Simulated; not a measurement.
Input file:

```yaml
crystal:
  periodic: [false, false, false]
  atoms:
    - {symbol: Se, position_ang: [0.000000, 0.000000, 0.000000]}
    - {symbol: Mg, position_ang: [0.000000, 0.000000, 3.198000]}
basis:
  gaussian: {orbitals: cc-pVDZ}
total_charge: 1
magnetization: {spin_polarized: true, initial_magnetization: 3}
hamiltonian: {xc: {name: B2PLYP}}
correlation: {electrons: outside_noble_gas}
```

```sh
$ dft run in.yaml --threads 1 --pin off --events-out ev --progress --plain --max-ram 2393MiB
```

(1) Roughly how long does this take on 1 thread of Arm Neoverse V2, shared host, and how much host memory?

```
490 factors; integrals over basis functions are off by at most 6.0e-4 eV
mean field evaluation 1: about -70768.3109 eV, gradient 1.0e1 eV
mean field evaluation 2: about -70768.3253 eV, gradient 1.0e1 eV
mean field evaluation 4: about -70769.3208 eV, gradient 5.7e-1 eV
mean field evaluation 8: about -70769.3308 eV, gradient 3.9e-2 eV
mean field evaluation 16: about -70769.3309 eV, gradient 1.5e-5 eV
mean field -70769.33088685 eV, -2600.7249409164 hartree, gradient 1.5e-6 eV, S^2 3.759144; 2 other end points of the search recorded, 0 dependent functions left out
19 core orbitals not correlated: weight in the atoms' cores, before any rotation towards them, 1.000 or more for the frozen orbitals, at most 0.000 for the correlated occupied ones
reference -70769.33101418 eV, -2600.7249455957 hartree; 5, 2 occupied and 21, 24 virtual orbitals, 490 factors
second order -2.61037232 eV of doubles, -0.00000000 eV of singles
Total energy: -70770.03581471 eV, -2600.7508465373 hartree
```

## Answers

(1) 2.5 s wall and 0.16 GiB.
